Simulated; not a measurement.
Born–Oppenheimer molecular dynamics of CH9NSi (12 atoms, charge 0, multiplicity 1). It starts from a rough guess of a transition structure, not a stationary point.

Computed with UKS BHLYP/6-31G.

```yaml
ensemble: NVE (velocity Verlet)
time_step: 0.5 fs
steps_asked: 150
starting_velocities_drawn_for: 100 K
seed: 418115
```

Frames 1 fs apart, positions in Å, forces in eV/Å.

Velocities at 5.0 fs (Å/ps):

```
Si 1.19 0.29 -2.64
H -3.73 -31.16 4.21
H -3.33 -10.62 -8.97
H -4.12 13.50 2.80
C 1.39 1.17 -0.71
H 0.65 36.93 -6.51
N -1.69 -0.14 7.69
H -0.05 3.35 -3.12
H -3.75 -7.64 -6.77
H 4.43 -2.37 -5.64
H -2.82 -13.67 4.53
H -13.53 -8.31 -5.34
```

```xyz
12
Properties=species:S:1:pos:R:3:forces:R:3 time_fs=5.0 energy_less_start_eV=-0.114 T=188
Si -0.765 0.092 0.085 0.27 0.18 -0.49
H -0.064 -1.622 -0.496 -0.13 -0.25 0.19
H -2.100 -0.651 0.113 0.48 0.36 0.00
H -1.178 1.546 0.017 -0.11 0.02 -0.20
C 0.383 0.065 1.599 -0.36 -0.48 0.12
H 0.351 -0.961 -1.258 0.61 0.32 -0.60
N 0.396 0.186 -1.651 -1.86 -0.42 0.72
H 0.025 0.780 2.336 0.22 0.06 -0.05
H 0.354 -0.931 2.028 0.15 0.02 0.10
H 1.410 0.278 1.313 -0.09 0.12 0.06
H 1.236 0.744 -1.623 -0.04 0.03 -0.19
H -0.213 0.362 -2.459 0.86 0.03 0.35
12
Properties=species:S:1:pos:R:3:forces:R:3 time_fs=6.0 energy_less_start_eV=-0.129 T=200
Si -0.764 0.092 0.082 0.02 0.09 -0.27
H -0.068 -1.654 -0.491 -0.17 -0.01 0.23
H -2.101 -0.660 0.104 0.52 0.48 0.03
H -1.182 1.559 0.018 -0.04 -0.18 -0.22
C 0.385 0.066 1.598 -0.31 -0.60 0.09
H 0.354 -0.923 -1.268 0.76 0.24 -0.79
N 0.394 0.186 -1.643 -2.38 -0.54 0.26
H 0.026 0.784 2.332 0.25 0.03 -0.03
H 0.351 -0.939 2.022 0.16 0.22 0.06
H 1.414 0.276 1.308 -0.19 0.10 0.11
H 1.233 0.731 -1.620 0.23 0.21 -0.18
H -0.222 0.354 -2.462 1.15 -0.03 0.73
12
Properties=species:S:1:pos:R:3:forces:R:3 time_fs=7.0 energy_less_start_eV=-0.166 T=228
Si -0.762 0.093 0.079 -0.15 -0.04 -0.03
H -0.074 -1.686 -0.483 -0.20 0.20 0.28
H -2.097 -0.664 0.095 0.47 0.55 0.05
H -1.187 1.571 0.018 0.03 -0.34 -0.25
C 0.386 0.066 1.598 -0.28 -0.65 0.04
H 0.365 -0.882 -1.285 0.88 0.02 -0.92
N 0.390 0.185 -1.635 -2.37 -0.43 0.05
H 0.030 0.787 2.329 0.25 0.02 0.01
H 0.350 -0.944 2.016 0.16 0.35 0.03
H 1.416 0.275 1.303 -0.23 0.08 0.14
H 1.233 0.719 -1.618 0.34 0.27 -0.15
H -0.220 0.346 -2.459 1.10 -0.03 0.74
12
Properties=species:S:1:pos:R:3:forces:R:3 time_fs=8.0 energy_less_start_eV=-0.222 T=272
Si -0.761 0.093 0.076 -0.23 -0.19 0.19
H -0.082 -1.716 -0.473 -0.23 0.39 0.32
H -2.088 -0.663 0.087 0.34 0.56 0.08
H -1.192 1.579 0.015 0.10 -0.44 -0.27
C 0.386 0.066 1.597 -0.29 -0.60 -0.02
H 0.385 -0.842 -1.310 0.94 -0.49 -0.88
N 0.384 0.184 -1.626 -1.76 0.07 0.08
H 0.035 0.792 2.325 0.22 0.01 0.05
H 0.350 -0.946 2.010 0.15 0.37 0.05
H 1.416 0.275 1.300 -0.21 0.07 0.14
H 1.236 0.711 -1.617 0.22 0.20 -0.09
H -0.208 0.337 -2.448 0.73 0.06 0.35
12
Properties=species:S:1:pos:R:3:forces:R:3 time_fs=9.0 energy_less_start_eV=-0.260 T=300
Si -0.760 0.093 0.074 -0.18 -0.35 0.35
H -0.092 -1.743 -0.460 -0.23 0.54 0.32
H -2.077 -0.656 0.079 0.14 0.51 0.11
H -1.196 1.584 0.010 0.15 -0.48 -0.28
C 0.387 0.066 1.597 -0.32 -0.43 -0.09
H 0.413 -0.806 -1.345 0.94 -1.38 -0.64
N 0.378 0.183 -1.618 -0.76 0.95 0.29
H 0.043 0.796 2.322 0.19 0.01 0.09
H 0.352 -0.944 2.006 0.13 0.27 0.10
H 1.414 0.275 1.299 -0.13 0.06 0.11
H 1.240 0.704 -1.618 -0.07 0.09 -0.01
H -0.189 0.329 -2.435 0.13 0.20 -0.34
12
Properties=species:S:1:pos:R:3:forces:R:3 time_fs=10.0 energy_less_start_eV=-0.268 T=307
Si -0.759 0.093 0.071 0.00 -0.48 0.42
H -0.104 -1.764 -0.444 -0.20 0.65 0.29
H -2.064 -0.645 0.073 -0.10 0.42 0.13
H -1.198 1.583 0.002 0.19 -0.46 -0.29
C 0.387 0.065 1.596 -0.38 -0.19 -0.16
H 0.451 -0.784 -1.385 0.87 -2.23 -0.33
N 0.370 0.183 -1.610 0.21 1.72 0.58
H 0.053 0.800 2.320 0.14 0.00 0.12
H 0.354 -0.940 2.002 0.10 0.09 0.17
H 1.410 0.277 1.298 -0.01 0.06 0.05
H 1.244 0.697 -1.618 -0.34 0.06 0.07
H -0.169 0.323 -2.424 -0.47 0.36 -1.04
12
Properties=species:S:1:pos:R:3:forces:R:3 time_fs=11.0 energy_less_start_eV=-0.303 T=335
Si -0.758 0.093 0.069 0.26 -0.59 0.41
H -0.119 -1.780 -0.425 -0.14 0.71 0.23
H -2.052 -0.630 0.068 -0.37 0.28 0.14
H -1.199 1.579 -0.009 0.22 -0.38 -0.28
C 0.387 0.064 1.595 -0.42 0.08 -0.21
H 0.496 -0.782 -1.428 0.64 -2.21 -0.16
N 0.363 0.184 -1.601 0.82 1.56 0.66
H 0.064 0.804 2.319 0.08 -0.02 0.13
H 0.358 -0.935 1.999 0.07 -0.11 0.25
H 1.407 0.278 1.298 0.10 0.05 -0.01
H 1.245 0.692 -1.618 -0.49 0.18 0.16
H -0.153 0.320 -2.424 -0.77 0.46 -1.31
12
Properties=species:S:1:pos:R:3:forces:R:3 time_fs=12.0 energy_less_start_eV=-0.373 T=388
Si -0.757 0.093 0.066 0.54 -0.73 0.37
H -0.134 -1.788 -0.404 -0.09 0.74 0.16
H -2.043 -0.612 0.064 -0.62 0.13 0.14
H -1.197 1.571 -0.022 0.23 -0.24 -0.27
C 0.387 0.063 1.594 -0.41 0.31 -0.22
H 0.548 -0.801 -1.473 0.15 -1.08 -0.07
N 0.356 0.186 -1.592 1.05 0.32 0.17
H 0.076 0.809 2.319 0.02 -0.05 0.12
H 0.363 -0.931 1.999 0.04 -0.25 0.30
H 1.404 0.281 1.298 0.18 0.04 -0.07
H 1.241 0.688 -1.616 -0.46 0.40 0.24
H -0.144 0.321 -2.435 -0.64 0.43 -0.88
12
Properties=species:S:1:pos:R:3:forces:R:3 time_fs=13.0 energy_less_start_eV=-0.386 T=397
Si -0.756 0.093 0.064 0.75 -0.93 0.34
H -0.150 -1.790 -0.381 -0.04 0.74 0.11
H -2.041 -0.593 0.062 -0.80 0.02 0.14
H -1.193 1.560 -0.038 0.22 -0.08 -0.26
C 0.386 0.062 1.593 -0.34 0.44 -0.17
H 0.601 -0.830 -1.519 -0.50 0.39 0.10
N 0.350 0.188 -1.583 1.12 -1.20 -0.87
H 0.088 0.812 2.320 -0.03 -0.08 0.10
H 0.367 -0.929 2.002 0.01 -0.28 0.29
H 1.403 0.283 1.297 0.18 0.01 -0.10
H 1.233 0.689 -1.612 -0.32 0.65 0.32
H -0.141 0.327 -2.454 -0.26 0.32 0.00
12
Properties=species:S:1:pos:R:3:forces:R:3 time_fs=14.0 energy_less_start_eV=-0.316 T=344
Si -0.754 0.092 0.062 0.80 -1.24 0.36
H -0.167 -1.784 -0.357 -0.02 0.75 0.07
H -2.046 -0.574 0.060 -0.88 -0.03 0.16
H -1.187 1.549 -0.057 0.22 0.11 -0.24
C 0.385 0.062 1.592 -0.21 0.46 -0.06
H 0.649 -0.855 -1.564 -1.07 1.52 0.35
N 0.345 0.189 -1.574 1.21 -2.28 -2.03
H 0.099 0.815 2.322 -0.08 -0.10 0.07
H 0.372 -0.930 2.008 -0.01 -0.17 0.22
H 1.404 0.286 1.295 0.12 -0.04 -0.11
H 1.222 0.695 -1.605 -0.18 0.82 0.38
H -0.141 0.335 -2.474 0.09 0.20 0.84
12
Properties=species:S:1:pos:R:3:forces:R:3 time_fs=15.0 energy_less_start_eV=-0.244 T=290
Si -0.752 0.091 0.060 0.67 -1.63 0.41
H -0.184 -1.771 -0.333 -0.03 0.78 0.05
H -2.059 -0.555 0.061 -0.83 0.00 0.18
H -1.179 1.538 -0.078 0.22 0.28 -0.23
C 0.384 0.062 1.591 -0.04 0.40 0.10
H 0.687 -0.867 -1.605 -1.41 2.14 0.59
N 0.341 0.189 -1.567 1.42 -2.75 -2.92
H 0.110 0.817 2.325 -0.11 -0.11 0.05
H 0.377 -0.933 2.016 -0.03 0.02 0.10
H 1.406 0.288 1.292 0.02 -0.09 -0.11
H 1.209 0.709 -1.594 -0.13 0.87 0.43
H -0.140 0.346 -2.486 0.25 0.11 1.36
12
Properties=species:S:1:pos:R:3:forces:R:3 time_fs=16.0 energy_less_start_eV=-0.260 T=303
Si -0.750 0.089 0.058 0.37 -2.05 0.50
H -0.201 -1.751 -0.308 -0.08 0.82 0.04
H -2.081 -0.536 0.063 -0.66 0.09 0.21
H -1.169 1.531 -0.101 0.22 0.41 -0.22
C 0.383 0.062 1.589 0.14 0.32 0.26
H 0.712 -0.858 -1.641 -1.48 2.26 0.75
N 0.338 0.187 -1.561 1.78 -2.65 -3.34
H 0.120 0.818 2.328 -0.14 -0.11 0.02
H 0.382 -0.935 2.024 -0.05 0.21 -0.03
H 1.408 0.289 1.288 -0.09 -0.13 -0.09
H 1.194 0.731 -1.580 -0.21 0.75 0.45
H -0.137 0.357 -2.485 0.20 0.08 1.44
```

Of the whole run (75 fs, mean temperature of the second half 1400 K): The conserved energy stayed within 0.38 meV per atom of its start (net change 0.0042 meV per atom), so the integration is sound. The system heated up, since it started high on the potential surface and ran downhill. A run of 0.075 ps of so small a system gives no equilibrium averages. The orbitals stay closed-shell, which can raise the energy where a bond breaks towards radicals; this wasn't checked here. Limits of this set-up: no polarisation functions.

Time of the run: 4.3 min on 1 thread of Intel(R) Xeon(R) 6975P-C (Granite Rapids), on a shared host, peak memory 0.15 GiB.
